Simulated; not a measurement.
Program: an electronic-structure code.

input.yaml

```yaml
crystal:
  periodic: [false, false, false]
  atoms:
    - { symbol: Si, position_ang: [0.902084, 0.20236, -0.343502] }
    - { symbol: H, position_ang: [1.397119, -0.223039, 0.977298] }
    - { symbol: H, position_ang: [1.712345, -0.388575, -1.422333] }
    - { symbol: H, position_ang: [0.882437, 1.67205, -0.448359] }
    - { symbol: F, position_ang: [-0.614592, -0.330386, -0.506239] }
    - { symbol: Si, position_ang: [-3.242431, -0.209812, 1.509384] }
    - { symbol: H, position_ang: [-3.353915, -1.442114, 0.69932] }
    - { symbol: H, position_ang: [-4.38697, -0.142195, 2.450748] }
    - { symbol: H, position_ang: [-3.269164, 0.984297, 0.635288] }
    - { symbol: H, position_ang: [-1.985014, -0.228584, 2.292493] }
basis:
  gaussian: { orbitals: def2-SVP }
hamiltonian:
  xc: hf
neb:
  order_check: false
  images: 5
  f_tol: 0.2
  max_iterations: 8
  final_atoms:
    - { symbol: Si, position_ang: [-0.68843718, -0.0666837, -0.68677404] }
    - { symbol: H, position_ang: [1.06556421, 0.20639389, 3.15853538] }
    - { symbol: H, position_ang: [0.42311143, -0.73922294, 0.01873784] }
    - { symbol: H, position_ang: [-0.296868, 1.3247618, -0.99812939] }
    - { symbol: F, position_ang: [-0.91955033, -0.8399526, -2.09104659] }
    - { symbol: Si, position_ang: [-2.70146927, -0.15164424, 0.54955191] }
    - { symbol: H, position_ang: [-3.80049225, 0.485867, -0.21607098] }
    - { symbol: H, position_ang: [-3.06211425, -1.55979068, 0.8478166] }
    - { symbol: H, position_ang: [-2.51159995, 0.58221589, 1.82703843] }
    - { symbol: H, position_ang: [0.53375459, 0.65205758, 3.43443884] }
  initial_path:
    images:
      - { positions_ang: [[0.902084, 0.20236, -0.343502], [1.397119, -0.223039, 0.977298], [1.712345, -0.388575, -1.422333], [0.882437, 1.67205, -0.448359], [-0.614592, -0.330386, -0.506239], [-3.242431, -0.209812, 1.509384], [-3.353915, -1.442114, 0.69932], [-4.38697, -0.142195, 2.450748], [-3.269164, 0.984297, 0.635288], [-1.985014, -0.228584, 2.292493]] }
      - { positions_ang: [[0.59750175, 0.12599971, -0.23672218], [0.93845235, -0.18840844, 1.24625826], [1.59306372, -0.2813795, -1.12719424], [0.37170513, 1.52107753, -0.44383654], [-0.68698415, -0.63976696, -0.53801275], [-2.95678478, -0.12461841, 1.27937943], [-3.3130528, -1.22234062, 0.45462167], [-3.73551432, -0.24836414, 2.36312236], [-3.1360599, 1.13048565, 0.68813388], [-1.63042799, -0.17868282, 2.15834811]] }
      - { positions_ang: [[0.29291949, 0.04963941, -0.12994237], [0.47978571, -0.15377788, 1.51521852], [1.47378244, -0.17418399, -0.83205548], [-0.13902674, 1.37010506, -0.43931408], [-0.75937631, -0.94914792, -0.5697865], [-2.67113855, -0.03942482, 1.04937486], [-3.27219061, -1.00256723, 0.20992335], [-3.08405865, -0.35453329, 2.27549672], [-3.0029558, 1.27667429, 0.74097976], [-1.27584198, -0.12878163, 2.02420323]] }
      - { positions_ang: [[-0.01166276, -0.02672088, -0.02316255], [0.02111906, -0.11914732, 1.78417879], [1.35450116, -0.06698849, -0.53691671], [-0.64975861, 1.2191326, -0.43479163], [-0.83176846, -1.25852888, -0.60156025], [-2.38549233, 0.04576877, 0.81937029], [-3.23132841, -0.78279385, -0.03477498], [-2.43260297, -0.46070243, 2.18787107], [-2.86985169, 1.42286294, 0.79382564], [-0.92125597, -0.07888045, 1.89005834]] }
      - { positions_ang: [[-0.23725424, -0.04004182, -0.24436638], [0.36926744, -0.01063359, 2.24229765], [1.04403792, -0.29106664, -0.35169853], [-0.53212841, 1.25434233, -0.62257088], [-0.86102908, -1.11900345, -1.0980557], [-2.49081798, -0.02003556, 0.72943083], [-3.42104969, -0.3599069, -0.09520698], [-2.64244007, -0.82706518, 1.74118625], [-2.75043445, 1.14264725, 1.1382299], [-0.43625245, 0.16476556, 2.40485184]] }
      - { positions_ang: [[-0.46284571, -0.05336276, -0.46557021], [0.71741582, 0.09788015, 2.70041652], [0.73357467, -0.51514479, -0.16648034], [-0.41449821, 1.28955206, -0.81035014], [-0.8902897, -0.97947802, -1.59455114], [-2.59614362, -0.0858399, 0.63949137], [-3.61077097, 0.06298005, -0.15563898], [-2.85227716, -1.19342793, 1.29450142], [-2.6310172, 0.86243157, 1.48263417], [0.04875107, 0.40841157, 2.91964534]] }
      - { positions_ang: [[-0.68843718, -0.0666837, -0.68677404], [1.06556421, 0.20639389, 3.15853538], [0.42311143, -0.73922294, 0.01873784], [-0.296868, 1.3247618, -0.99812939], [-0.91955033, -0.8399526, -2.09104659], [-2.70146927, -0.15164424, 0.54955191], [-3.80049225, 0.485867, -0.21607098], [-3.06211425, -1.55979068, 0.8478166], [-2.51159995, 0.58221589, 1.82703843], [0.53375459, 0.65205758, 3.43443884]] }
  n_images: 5
```

Launched with:

```bash
$ dft run input.yaml --threads 1 --pin off --max-ram 2048MiB --backend cpu --events-out ev --progress --plain --runs-dir out
```

Q: What does the program answer?

A: The program refused the input.

```
Error: YAML parse error: error: line 43 column 3: unknown field `n_images`, expected one of images, spring, climbing, order_check, relax_end_points, f_tol, exx_force_gate, max_iterations, max_displacement, density_extrapolation, optimiser, initial_path, freeze_fraction, magnetization_jump, magnetization_bend, levels_near_fermi, parallel_images, constraints, final_atoms
  --> <input>:43:3
   |
41 |       - { positions_ang: [[-0.46284571, -0.05336276, -0.46557021], …
42 |       - { positions_ang: [[-0.68843718, -0.0666837, -0.68677404], […
43 |   n_images: 5
   |   ^ unknown field `n_images`, expected one of images, spring, climbing, order_check, relax_end_points, f_tol, exx_force_gate, max_iterations, max_displacement, density_extrapolation, optimiser, initial_path, freeze_fraction, magnetization_jump, magnetization_bend, levels_near_fermi, parallel_images, constraints, final_atoms
```

Time and hardware: the run behind this (10 atoms in its input) lasted 0.02 s of wall time on one thread of Arm Neoverse V1. The host was shared, and the program was a development build.
